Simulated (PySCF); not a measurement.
Gas-phase reaction: 2 (CH3)3SiH + 5 C2H2 (acetylene) ⇌ 2 vinylsilane + 3 C4H6 (cyclic)

Energies from PySCF, thermal terms from the rigid-rotor harmonic-oscillator model, ideal gas at 1 bar. † marks an energy on the PBE0/def2-TZVP geometry and frequencies. MP2 and CCSD(T) freeze the core. All species are closed-shell singlets. B3LYP is the form with VWN-RPA correlation. MP2 isn't extrapolated to the basis-set limit. CCSD(T) isn't extrapolated to the basis-set limit.

M06-2X/def2-TZVP† gives ΔH°(298 K) = -187 kJ.

### Question
What do CCSD(T)/def2-SVP†, MP2/def2-SVP†, B3LYP/def2-TZVP† give?

### Answer
CCSD(T)/def2-SVP†: -268 kJ; MP2/def2-SVP†: -238 kJ; B3LYP/def2-TZVP†: -179 kJ. For scale, ΔH°(298 K) is -187 kJ at this level, -210 kJ at ωB97M-V/def2-TZVP†, and runs from -559 to -134 kJ over the 18 levels computed.
